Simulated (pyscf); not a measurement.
Single points on ωB97X-D3(BJ)/def2-SVP structures (PySCF, gas phase). Correlated levels are frozen-core, on RHF or UHF. ΔMP2 is the change of the MP2 total energy from the triple- to the quadruple-zeta basis.

Q: PBE/def2-TZVP puts the barrier of `[NH2][SiH2][Cl]` + `[H]` [doublet] -> `[NH2][SiH2]` [doublet] + `[ClH]` (concerted two-bond exchange; doublet surface; Cl–Si, H–Si broken, H–Si, Cl–H formed) at 8.3 kcal/mol and the reaction energy at +6.4 kcal/mol, from the separated reactants. What do B3LYP-D3(BJ)/def2-TZVP, ωB97M-D3(BJ)/def2-TZVP, CCSD(T)/def2-TZVPP + ΔMP2(QZVPP) give on the same structures?

A: B3LYP-D3(BJ): ΔE‡ = 10.3 kcal/mol, ΔE = +6.5 kcal/mol; ωB97M-D3(BJ): ΔE‡ = 15.5 kcal/mol, ΔE = +10.3 kcal/mol; CCSD(T): ΔE‡ = 16.7 kcal/mol, ΔE = +8.4 kcal/mol. PBE's barrier lies under all of them, by 2.0 to 8.4 kcal/mol. Its reaction energy matches one of them and lies within 3.9 kcal/mol of the others. Low barriers are usual for a GGA, whose delocalisation error favours stretched bonds. On the product side the descent ends in a complex, 4.5 kcal/mol under the separated species and 7.5 kcal/mol under the saddle at ωB97X-D3(BJ)/def2-TZVP. The same reactants have a lower exit, to H₂N–SiH•–Cl + H₂ (barrier +5.2 kcal/mol at ωB97M-D3(BJ), against +15.5 kcal/mol here). One saddle was located; it need not be the lowest between these sides. The CCSD(T) − MP2 part came from the unnamed code, without density fitting, on the same reference.
